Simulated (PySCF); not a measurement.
## A survey of ¹⁷O NMR shifts

PySCF 2.14.0 with density-fitted response routines calculation with NMR shieldings at PBE0/pcSseg-1/GIAO and coordinates at the GFN2-xTB level; non-relativistic Hamiltonian, one computed conformer, averaged over atoms made equivalent by symmetry, fast rotation or ring inversion, gas phase.

Shieldings were converted by a linear fit to measured shifts: ¹⁷O: δ = 266.70 − 0.911σ (rms 10.7 ppm, 155 shifts, 12.2 ppm with the 3 outliers that the fit left out vs liquid water, solution or neat liquid). Occasional misses reach two or three times the rms, and more in compound classes unlike the fitted ones.

(1) Give the ¹⁷O shifts of `C=NCO[Si@H]([SiH3])C#N`.

(2) Match the shifts 754.8, 325.4, 23.0 ppm to `CN(C)C(=O)[C@@H]1C=C1F`, `O=NF`, `[SiH3]Oc1csc2cc[nH]c12`.

Results:

(1) 
```tsv
compound	environment	δ (ppm)
C=NCO[Si@H]([SiH3])C#N	oxygen bonded to C, Si	1.4
```

(2) 754.8: O=NF (oxygen bonded to N); 325.4: CN(C)C(=O)[C@@H]1C=C1F (amide-type carbonyl oxygen); 23.0: [SiH3]Oc1csc2cc[nH]c12 (oxygen bonded to C, Si).

Timing: 4 timed runs behind this (PBE0/pcSseg-1 NMR shielding; inputs of 3 to 17 atoms) needed 1.9 to 54 s of wall time each, on one thread of Arm Neoverse V1 or Arm Neoverse V2 (where recorded). Some hosts were shared, so the times are rough.
